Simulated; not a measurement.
Reading a saddle point

A first-order saddle point of C₃H₇, doublet, PBE0-D4/def2-TZVP, with one imaginary mode of 1548i cm⁻¹:

```csv
atom,x (Å),y (Å),z (Å)
H1,-0.4907,0.0325,0.1711
C2,0.0690,-0.4641,-0.9718
C3,1.3744,-0.3855,-1.0913
C4,-0.9694,0.5198,1.2800
H5,-0.6440,-0.8798,-1.6760
H6,1.9932,0.0559,-0.3144
H7,1.8969,-0.7573,-1.9715
H8,-0.8507,1.5973,1.1985
H9,-0.3694,0.0779,2.0715
H10,-2.0093,0.2034,1.3040
```

Program: an electronic-structure code. Basis: def2-TZVPP and def2-QZVPP. Cores are frozen in the correlated methods; orbitals are unrestricted. Extrapolation: Hartree–Fock as exp(−7.88 √X), correlation as X^−2.97.

**Question.** Which contacts change along the imaginary mode, and what lies on either side? (Judge from chemistry; the calculation decides.)

**Answer.** The calculation gives: The step is C₂H₄ (C=C) + CH₃ → C₂H₃ ([CH][CH2]) + CH₄, with the molecules in contact on both sides. Shortening one way: H1–C4; lengthening the same way: H1–C2.
| pair | one side (Å) | saddle (Å) | other side (Å) |
| --- | --- | --- | --- |
| H1–C4 | 3.04 | 1.30 | 1.09 |
| H1–C2 | 1.08 | 1.37 | 2.95 |

**Question.** Which side is lower, and how far does the saddle lie above each? (To be estimated.)

**Answer.** Computed: The side with H1–C2 short is lower by 6.46 kcal/mol; the saddle lies 20.29 kcal/mol above it and 13.83 kcal/mol above the other (CCSD(T) at an estimated basis limit (MP2 extrapolated from triple and quadruple zeta, plus CCSD(T) − MP2 in triple zeta); electronic energies).

The T1 diagnostic stays at or below 0.033. ⟨S²⟩ of the unrestricted Hartree–Fock references: 0.76 to 0.96 (a pure state has 0.75). The unrestricted reference is spin-contaminated, which hurts MP2 most.

Labels in which every atom is bracketed show which atoms are joined, not bond orders.

For scale, one of the runs: CCSD(T)/def2-TZVPP, 191 basis functions, launched by `dft run in.yaml --threads 4 --pin off --events-out ev --progress --plain --max-ram 9574MiB`. The run took 84 s on 4 CPU threads of a Oxide Virtual Turin-like (shared host), with 5.6 GiB of host memory at its peak.
